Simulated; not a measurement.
## Reading a saddle point

A first-order saddle point of C₂H₆O₃, closed shell, PBE0-D4/def2-TZVP, with one imaginary mode of 1641i cm⁻¹:

```xyz
11
angstrom
H 0.8999 0.1625 0.7851
C 0.4822 0.8604 -0.4817
C -0.7174 0.1348 -0.5048
O -1.8641 0.7608 -0.7409
O -0.7919 -1.0970 -0.1782
H 0.1072 -1.2085 0.6263
O 0.9456 -0.8250 1.4147
H 0.4057 1.9269 -0.6495
H 1.3070 0.3763 -0.9990
H -2.5751 0.1417 -0.5235
H 1.8007 -1.2328 1.2515
```

Basis: def2-TZVPP and def2-QZVPP; cores frozen in the correlated methods. Extrapolation: Hartree–Fock as exp(−7.88 √X), correlation as X^−2.97.

Question: Which contacts change along the imaginary mode, and what lies on either side? (Judge from chemistry; the calculation decides.)

Answer: Computed: The step is C₂H₄O₂ (CC(=O)O) + H₂O → C₂H₄O₂ (C=C(O)O) + H₂O, with the molecules in contact on both sides. Shortening one way: H1–O7, O5–H6; lengthening the same way: H1–C2, H6–O7.
```
 pair  one side (Å)  saddle (Å)  other side (Å)
H1–O7          2.43        1.17            0.97
O5–H6          1.91        1.21            0.98
H1–C2          1.09        1.51            2.63
H6–O7          0.97        1.21            1.79
```

Question: Which side is lower, and how far does the saddle lie above each? (An estimate is asked for; the value comes from the calculation.)

Answer: Computed: The side with H1–C2, H6–O7 short is lower by 1.122 eV; the saddle lies 2.097 eV above it and 0.975 eV above the other (CCSD(T) at an estimated basis limit (MP2 extrapolated from triple and quadruple zeta, plus CCSD(T) − MP2 in triple zeta); electronic energies).

The T1 diagnostic stays at or below 0.015.

For scale, one of the runs: CCSD(T)/def2-TZVPP, 239 basis functions, launched by `dft run in.yaml --threads 4 --pin off --events-out ev --progress --plain --max-ram 9574MiB`. Time: 110 s of wall clock on 4 CPU threads of an Intel Xeon Platinum 8259CL; the host was shared. Peak host memory: 5.1 GiB.
